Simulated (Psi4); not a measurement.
# AlH2Cl (SMILES [H][Al]([H])[Cl]) at revTPSSh/DZVP (density fitting)

What is the vertical ionisation energy of AlH2Cl at revTPSSh/DZVP (density fitting)? 

Program for the calculation: Psi4 1.11.

8 further runs of the same task are left out: 7 that didn't finish, 1 set aside as unsound or not needed.

### Step 1. Starting point

The species is AlH2Cl (4 atoms), meant as a singlet with charge 0. As SMILES, `[H][Al]([H])[Cl]`. Geometry: a GFN2-xTB relaxation, a rough one for these elements and not checked as a minimum.

Bond lengths: Al1–Cl4 2.014 Å, Al1–H2 1.538 Å, Al1–H3 1.538 Å. Angles: H2–Al1–Cl4 121.9°, H3–Al1–Cl4 121.9°, H2–Al1–H3 116.1°.

### Step 2. A single-point energy at revTPSSh/DZVP (density fitting)

calc.py

```python
import psi4

psi4.set_memory(1600000000)
psi4.set_num_threads(1)
psi4.core.set_output_file('run.log', False)

geom = psi4.geometry("""
0 1
Al     0.09407057     0.15671499    -0.00415740
H      2.99903315     0.20692501     0.02515225
H     -1.23038178     2.74282409    -0.03684966
Cl    -1.86272194    -3.10648298     0.01587370
units au
symmetry c1
""")

psi4.set_options({
    'basis': 'DZVP',
    'scf_type': 'df',
})

e_tot, wfn = psi4.energy("revtpssh", return_wfn=True)
print(f'revtpssh energy: {e_tot:.10f} Eh')
```

Command:

```
python calc.py
```

run.log, cut to the lines that bear on the results:

```text
[...]
  Running in c1 symmetry.
[...]
  Nuclear repulsion =   73.011449266648029
[...]
  Multiplicity = 1
[...]
  Nalpha       = 16
  Nbeta        = 16
[...]
    Number of basis functions: 40
[...]
   @DF-RKS iter   1:  -703.53548577556796   -2.72187e-01   5.96720e-03 DIIS/ADIIS
[...]
   @DF-RKS iter   7:  -703.57515131219907   -5.40444e-09   2.68882e-07 DIIS
[...]
    Orbital Energies [Eh]
    ---------------------
    Doubly Occupied:
       1A   -101.430269     2A    -56.000153     3A     -9.389500
       4A     -7.120329     5A     -7.116946     6A     -7.115515
       7A     -4.128859     8A     -2.666164     9A     -2.660172
      10A     -2.656333    11A     -0.811361    12A     -0.436987
      13A     -0.356502    14A     -0.344825    15A     -0.338538
      16A     -0.296739
[...]
  @DF-RKS Final Energy:  -703.57515131219907
   => Energetics <=
    Nuclear Repulsion Energy =             73.0114492666480288
    One-Electron Energy =               -1118.6117457441391707
    Two-Electron Energy =                 384.7681420450642236
    DFT Exchange-Correlation Energy =     -42.7429968797720790
    Empirical Dispersion Energy =           0.0000000000000000
    VV10 Nonlocal Energy =                  0.0000000000000000
    Total Energy =                       -703.5751513121990683
[...]
 Multipole Moments:
 ------------------------------------------------------------------------------------
     Multipole            Electronic (a.u.)      Nuclear  (a.u.)        Total (a.u.)
 ------------------------------------------------------------------------------------
 L = 1.  Multiply by 2.5417464519 to convert [e a0] to [Debye]
 Dipole X            :         -1.5956064            1.7497338            0.1541274
 Dipole Y            :         -2.6614036            2.9182085            0.2568049
 Dipole Z            :          0.0059044           -0.0115667           -0.0056623
 Magnitude           :                                                    0.2995598
[...]
```

The script printed:

```text
revtpssh energy: -703.5751513122 Eh
```

It took 4.8 s on 1 thread of Intel Xeon Platinum 8375C at 2.90GHz (Ice Lake), shared host; peak memory 0.42 GiB.

### Step 3. The doublet cation, same level

calc.dat

```
memory 1.6 GB

molecule {
  1 2
  Al     0.049780     0.082930    -0.002200
  H      1.587020     0.109500     0.013310
  H     -0.651090     1.451440    -0.019500
  Cl    -0.985710    -1.643880     0.008400
  symmetry c1
}

set basis DZVP
set reference uks
set scf_type df

energy('revtpssh')
```

Command:

```
psi4 -i calc.dat -o calc.out -n 1
```

calc.out, cut to the lines that bear on the results:

```text
[...]
  Running in c1 symmetry.
[...]
  Nuclear repulsion =   73.011449274731433
[...]
  Multiplicity = 2
[...]
  Nalpha       = 16
  Nbeta        = 15
[...]
    Number of basis functions: 40
[...]
   @DF-UKS iter   1:  -703.16265968258892    1.00639e-01   2.72501e-03 DIIS/ADIIS
[...]
   @DF-UKS iter   9:  -703.17338720864018   -1.28055e-08   9.93916e-07 DIIS
[...]
   @S^2 Observed:                7.619016427E-01
[...]
    Orbital Energies [Eh]
    ---------------------
    Alpha Occupied:
       1A   -101.699660     2A    -56.279498     3A     -9.656377
       4A     -7.389405     5A     -7.385589     6A     -7.381133
       7A     -4.406347     8A     -2.942181     9A     -2.936951
      10A     -2.936728    11A     -1.071610    12A     -0.712682
      13A     -0.626304    14A     -0.624590    15A     -0.584320
      16A     -0.580219
    Alpha Virtual:
      17A     -0.291814    18A     -0.228357    19A     -0.155219
      20A     -0.125989    21A     -0.079804    22A     -0.077604
      23A     -0.059552    24A     -0.040628    25A      0.088676
[...]
  @DF-UKS Final Energy:  -703.17338720864018
   => Energetics <=
    Nuclear Repulsion Energy =             73.0114492747314330
    One-Electron Energy =               -1110.0555634733923398
    Two-Electron Energy =                 376.3121981994881935
    DFT Exchange-Correlation Energy =     -42.4414712094674442
    Empirical Dispersion Energy =           0.0000000000000000
    VV10 Nonlocal Energy =                  0.0000000000000000
    Total Energy =                       -703.1733872086401789
[...]
 Multipole Moments:
 ------------------------------------------------------------------------------------
     Multipole            Electronic (a.u.)      Nuclear  (a.u.)        Total (a.u.)
 ------------------------------------------------------------------------------------
 L = 1.  Multiply by 2.5417464519 to convert [e a0] to [Debye]
 Dipole X            :         -0.8688850            1.7497338            0.8808488
 Dipole Y            :         -1.4491161            2.9182085            1.4690924
 Dipole Z            :          0.0007040           -0.0115667           -0.0108627
 Magnitude           :                                                    1.7129638
[...]
```

Run time: 8.4 s. Hardware: 1 thread of Intel Xeon Platinum 8375C at 2.90GHz (Ice Lake), shared host; peak memory 0.42 GiB.

### Step 4. Results

Level: revTPSSh/DZVP (density fitting).

| quantity | value |
| --- | --- |
| singlet AlH2Cl: total energy | -703.57515 Eh |
| singlet AlH2Cl: dipole moment | 0.76 D |
| singlet AlH2Cl: HOMO energy | -8.07 eV |
| singlet AlH2Cl: LUMO energy | -1.82 eV |
| singlet AlH2Cl: HOMO–LUMO gap | 6.25 eV |
| doublet cation: total energy | -703.17339 Eh |
| doublet cation: HOMO energy (highest over α and β) | -15.61 eV |
| doublet cation: LUMO energy (lowest over α and β) | -13.77 eV |
| doublet cation: ⟨S²⟩ | 0.762 |
| vertical ionisation energy (to the doublet cation) | 10.933 eV |

**Reading.** Removing an electron at fixed nuclei costs 10.93 eV (1055 kJ/mol). The negative HOMO energy of the first species, 8.07 eV, lies 2.86 eV below that difference.
